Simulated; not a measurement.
# Molecular dynamics of C2H7B

The input (input.yaml):

```yaml
crystal:
  periodic: [false, false, false]
  atoms:
    - { symbol: B, position_ang: [-0.421524, 0.462168, 0.640967] }
    - { symbol: H, position_ang: [0.772991, 0.439308, 1.059464] }
    - { symbol: C, position_ang: [1.579044, -0.050279, 0.013492] }
    - { symbol: H, position_ang: [1.37235, -1.055147, -0.344253] }
    - { symbol: H, position_ang: [1.678778, 0.668385, -0.796199] }
    - { symbol: H, position_ang: [2.457214, -0.036723, 0.657847] }
    - { symbol: C, position_ang: [-1.142329, 0.012509, -0.652321] }
    - { symbol: H, position_ang: [-1.218037, -1.085206, -0.615632] }
    - { symbol: H, position_ang: [-2.165241, 0.388894, -0.696186] }
    - { symbol: H, position_ang: [-0.636845, 0.255991, -1.592981] }
basis:
  gaussian: { orbitals: def2-mTZVP }
hamiltonian:
  xc: b3lyp
md:
  timestep: 0.5
  n_steps: 200
  ensemble: nve
  temperature: 100.0
  initial_velocities: maxwell_boltzmann
  seed: 6516
```

Launched with:

```bash
$ dft run input.yaml --threads 1 --pin off --max-ram 2048MiB --backend cpu --events-out ev --progress --plain --runs-dir out
```

It starts at the highest image of a converged band. Of that band: Neighbouring images differ by up to 3.8 eV, so the band resolves the path poorly. A vibrational analysis at the climbing image gives one clearly imaginary mode, 1221i cm⁻¹: a first-order saddle point.

Output, in part (one step line in 4, the closing report, with atoms numbered from 0):

```
md step     0: t =     0.00 fs  T =   100.0 K  F+E_penalty+E_count = -2861.43166781 eV  E_kin = 0.103408 eV  conserved = -2861.32825981 eV  (25 SCF iters)
md step     4: t =     2.00 fs  T =    85.7 K  F+E_penalty+E_count = -2861.41648690 eV  E_kin = 0.088581 eV  conserved = -2861.32790630 eV  (26 SCF iters)
md step     8: t =     4.00 fs  T =   101.9 K  F+E_penalty+E_count = -2861.43314727 eV  E_kin = 0.105345 eV  conserved = -2861.32780268 eV  (25 SCF iters)
md step    12: t =     6.00 fs  T =   179.9 K  F+E_penalty+E_count = -2861.51376218 eV  E_kin = 0.186016 eV  conserved = -2861.32774616 eV  (25 SCF iters)
md step    16: t =     8.00 fs  T =   356.4 K  F+E_penalty+E_count = -2861.69564902 eV  E_kin = 0.368562 eV  conserved = -2861.32708745 eV  (25 SCF iters)
md step    20: t =    10.00 fs  T =   773.3 K  F+E_penalty+E_count = -2862.12675381 eV  E_kin = 0.799664 eV  conserved = -2861.32709004 eV  (25 SCF iters)
md step    24: t =    12.00 fs  T =  1471.6 K  F+E_penalty+E_count = -2862.84982822 eV  E_kin = 1.521764 eV  conserved = -2861.32806418 eV  (24 SCF iters)
md step    28: t =    14.00 fs  T =  2287.2 K  F+E_penalty+E_count = -2863.69605065 eV  E_kin = 2.365120 eV  conserved = -2861.33093015 eV  (23 SCF iters)
md step    32: t =    16.00 fs  T =  2771.8 K  F+E_penalty+E_count = -2864.19874504 eV  E_kin = 2.866265 eV  conserved = -2861.33248010 eV  (24 SCF iters)
md step    36: t =    18.00 fs  T =  2698.8 K  F+E_penalty+E_count = -2864.12184101 eV  E_kin = 2.790753 eV  conserved = -2861.33108838 eV  (23 SCF iters)
md step    40: t =    20.00 fs  T =  2331.1 K  F+E_penalty+E_count = -2863.74047858 eV  E_kin = 2.410551 eV  conserved = -2861.32992717 eV  (24 SCF iters)
md step    44: t =    22.00 fs  T =  1927.6 K  F+E_penalty+E_count = -2863.32279488 eV  E_kin = 1.993300 eV  conserved = -2861.32949439 eV  (23 SCF iters)
md step    48: t =    24.00 fs  T =  1649.3 K  F+E_penalty+E_count = -2863.03412483 eV  E_kin = 1.705501 eV  conserved = -2861.32862353 eV  (24 SCF iters)
md step    52: t =    26.00 fs  T =  1726.9 K  F+E_penalty+E_count = -2863.11591642 eV  E_kin = 1.785796 eV  conserved = -2861.33012009 eV  (24 SCF iters)
md step    56: t =    28.00 fs  T =  1710.0 K  F+E_penalty+E_count = -2863.10816883 eV  E_kin = 1.768305 eV  conserved = -2861.33986431 eV  (25 SCF iters)
md step    60: t =    30.00 fs  T =  1976.6 K  F+E_penalty+E_count = -2863.36896666 eV  E_kin = 2.043966 eV  conserved = -2861.32500099 eV  (23 SCF iters)
md step    64: t =    32.00 fs  T =  3393.5 K  F+E_penalty+E_count = -2864.85311245 eV  E_kin = 3.509170 eV  conserved = -2861.34394195 eV  (23 SCF iters)
md step    68: t =    34.00 fs  T =  2381.4 K  F+E_penalty+E_count = -2863.79215859 eV  E_kin = 2.462592 eV  conserved = -2861.32956649 eV  (23 SCF iters)
md step    72: t =    36.00 fs  T =  1259.8 K  F+E_penalty+E_count = -2862.62949986 eV  E_kin = 1.302715 eV  conserved = -2861.32678533 eV  (24 SCF iters)
md step    76: t =    38.00 fs  T =   742.1 K  F+E_penalty+E_count = -2862.09436868 eV  E_kin = 0.767361 eV  conserved = -2861.32700766 eV  (24 SCF iters)
md step    80: t =    40.00 fs  T =   812.6 K  F+E_penalty+E_count = -2862.16759435 eV  E_kin = 0.840289 eV  conserved = -2861.32730492 eV  (24 SCF iters)
md step    84: t =    42.00 fs  T =  1372.0 K  F+E_penalty+E_count = -2862.74678264 eV  E_kin = 1.418808 eV  conserved = -2861.32797469 eV  (23 SCF iters)
md step    88: t =    44.00 fs  T =  2283.3 K  F+E_penalty+E_count = -2863.68933375 eV  E_kin = 2.361085 eV  conserved = -2861.32824852 eV  (24 SCF iters)
md step    92: t =    46.00 fs  T =  3344.6 K  F+E_penalty+E_count = -2864.79826275 eV  E_kin = 3.458556 eV  conserved = -2861.33970698 eV  (23 SCF iters)
md step    96: t =    48.00 fs  T =  1991.7 K  F+E_penalty+E_count = -2863.39508941 eV  E_kin = 2.059549 eV  conserved = -2861.33554031 eV  (24 SCF iters)
md step   100: t =    50.00 fs  T =  2828.9 K  F+E_penalty+E_count = -2864.29235392 eV  E_kin = 2.925267 eV  conserved = -2861.36708735 eV  (24 SCF iters)
md step   104: t =    52.00 fs  T =  2535.4 K  F+E_penalty+E_count = -2863.95288590 eV  E_kin = 2.621779 eV  conserved = -2861.33110719 eV  (25 SCF iters)
md step   108: t =    54.00 fs  T =  1283.7 K  F+E_penalty+E_count = -2862.65420367 eV  E_kin = 1.327442 eV  conserved = -2861.32676158 eV  (24 SCF iters)
md step   112: t =    56.00 fs  T =   628.0 K  F+E_penalty+E_count = -2861.97634039 eV  E_kin = 0.649387 eV  conserved = -2861.32695301 eV  (24 SCF iters)
md step   116: t =    58.00 fs  T =   553.0 K  F+E_penalty+E_count = -2861.89870782 eV  E_kin = 0.571880 eV  conserved = -2861.32682772 eV  (24 SCF iters)
md step   120: t =    60.00 fs  T =  1054.9 K  F+E_penalty+E_count = -2862.41837010 eV  E_kin = 1.090854 eV  conserved = -2861.32751568 eV  (23 SCF iters)
md step   124: t =    62.00 fs  T =  2005.5 K  F+E_penalty+E_count = -2863.40166302 eV  E_kin = 2.073879 eV  conserved = -2861.32778423 eV  (24 SCF iters)
md step   128: t =    64.00 fs  T =  3222.1 K  F+E_penalty+E_count = -2864.67011463 eV  E_kin = 3.331942 eV  conserved = -2861.33817251 eV  (23 SCF iters)
md step   132: t =    66.00 fs  T =  2224.7 K  F+E_penalty+E_count = -2863.64611010 eV  E_kin = 2.300543 eV  conserved = -2861.34556720 eV  (25 SCF iters)
md step   136: t =    68.00 fs  T =  2528.5 K  F+E_penalty+E_count = -2863.97579640 eV  E_kin = 2.614630 eV  conserved = -2861.36116678 eV  (24 SCF iters)
md step   140: t =    70.00 fs  T =  2605.4 K  F+E_penalty+E_count = -2864.02661819 eV  E_kin = 2.694239 eV  conserved = -2861.33237954 eV  (23 SCF iters)
md step   144: t =    72.00 fs  T =  1615.5 K  F+E_penalty+E_count = -2862.99749661 eV  E_kin = 1.670558 eV  conserved = -2861.32693835 eV  (24 SCF iters)
md step   148: t =    74.00 fs  T =  1260.1 K  F+E_penalty+E_count = -2862.63102365 eV  E_kin = 1.303089 eV  conserved = -2861.32793420 eV  (23 SCF iters)
md step   152: t =    76.00 fs  T =  1368.1 K  F+E_penalty+E_count = -2862.74378441 eV  E_kin = 1.414690 eV  conserved = -2861.32909458 eV  (24 SCF iters)
md step   156: t =    78.00 fs  T =  1695.1 K  F+E_penalty+E_count = -2863.08229006 eV  E_kin = 1.752861 eV  conserved = -2861.32942892 eV  (24 SCF iters)
md step   160: t =    80.00 fs  T =  2215.3 K  F+E_penalty+E_count = -2863.61981414 eV  E_kin = 2.290795 eV  conserved = -2861.32901950 eV  (23 SCF iters)
md step   164: t =    82.00 fs  T =  2829.0 K  F+E_penalty+E_count = -2864.26951282 eV  E_kin = 2.925410 eV  conserved = -2861.34410325 eV  (23 SCF iters)
md step   168: t =    84.00 fs  T =  1195.0 K  F+E_penalty+E_count = -2862.55123053 eV  E_kin = 1.235685 eV  conserved = -2861.31554573 eV  (26 SCF iters)
md step   172: t =    86.00 fs  T =  2252.7 K  F+E_penalty+E_count = -2863.68188016 eV  E_kin = 2.329431 eV  conserved = -2861.35244950 eV  (24 SCF iters)
md step   176: t =    88.00 fs  T =  2422.0 K  F+E_penalty+E_count = -2863.83554698 eV  E_kin = 2.504587 eV  conserved = -2861.33096027 eV  (24 SCF iters)
md step   180: t =    90.00 fs  T =  2070.0 K  F+E_penalty+E_count = -2863.46993677 eV  E_kin = 2.140552 eV  conserved = -2861.32938443 eV  (25 SCF iters)
md step   184: t =    92.00 fs  T =  1858.9 K  F+E_penalty+E_count = -2863.25214064 eV  E_kin = 1.922210 eV  conserved = -2861.32993089 eV  (24 SCF iters)
md step   188: t =    94.00 fs  T =  1655.0 K  F+E_penalty+E_count = -2863.04115666 eV  E_kin = 1.711373 eV  conserved = -2861.32978326 eV  (24 SCF iters)
md step   192: t =    96.00 fs  T =  1522.3 K  F+E_penalty+E_count = -2862.90205177 eV  E_kin = 1.574185 eV  conserved = -2861.32786679 eV  (23 SCF iters)
md step   196: t =    98.00 fs  T =  1850.2 K  F+E_penalty+E_count = -2863.24120507 eV  E_kin = 1.913272 eV  conserved = -2861.32793355 eV  (24 SCF iters)
md step   200: t =   100.00 fs  T =  2458.5 K  F+E_penalty+E_count = -2863.88576562 eV  E_kin = 2.542333 eV  conserved = -2861.34343270 eV  (26 SCF iters)
Total energy: -2863.88603691 eV, -105.2458706449 hartree
Atom 0 at    -0.246382     0.156707     0.484520 Å, force     5.314890     0.786748     1.524460 eV/Å
Atom 1 at    -0.321986     0.477605     1.635240 Å, force    -0.538526    -0.199001    -0.136811 eV/Å
Atom 2 at     1.556295     0.060304     0.047390 Å, force    -0.822920     0.815255    -1.443834 eV/Å
Atom 3 at     2.036424    -0.631860    -0.673308 Å, force    -1.502997    -0.444495    -0.443918 eV/Å
Atom 4 at     1.855787     1.013169    -0.460351 Å, force    -1.069494     0.002647    -0.124007 eV/Å
Atom 5 at     2.440906     0.064613     0.643188 Å, force    -0.139542    -0.138724     2.478028 eV/Å
Atom 6 at    -1.227511     0.061608    -0.625779 Å, force    -1.068892    -1.149119     0.330715 eV/Å
Atom 7 at    -2.210924    -0.306273    -0.303320 Å, force     0.081847     0.059829    -0.033676 eV/Å
Atom 8 at    -1.414145     1.062009    -1.029753 Å, force     0.406666    -0.315595    -0.760362 eV/Å
Atom 9 at    -0.717049    -0.730651    -1.182054 Å, force    -0.661032     0.582455    -1.390594 eV/Å
Dipole moment:    -0.184217     0.017419    -0.096069 e Å
```

All steps were run. Fragments with unpaired electrons part while the orbitals are held closed-shell, so from then on the energies and the motion are artefacts of the method.

Between its relaxed ends the band would form H2–C3 and break B1–H2, B1–C3. These pairs go: H2–C3 1.41 → 2.49 Å, B1–H2 1.27 → 1.20 Å, B1–C3 2.16 → 1.86 Å. In the last frame they stand as before the step (other bonds may differ from the relaxed reactants and products). These pairs come and go: their bonding changes 11 times, last at 99 of 100 fs, so the outcome isn't settled. It ends as one piece, C2H7B. Pairs count as bonded within 1.25 times the sum of covalent radii (0.12 Å more for H–H).

Last frame:

```xyz
10
Properties=species:S:1:pos:R:3
B -0.246 0.157 0.484
H -0.322 0.478 1.635
C 1.556 0.060 0.047
H 2.036 -0.632 -0.673
H 1.856 1.013 -0.460
H 2.441 0.065 0.643
C -1.228 0.062 -0.626
H -2.211 -0.306 -0.303
H -1.414 1.062 -1.030
H -0.717 -0.731 -1.182
```

Run time: 8.5 min on 1 thread of Arm Neoverse V1, with other jobs on the host, peak memory 0.13 GiB.
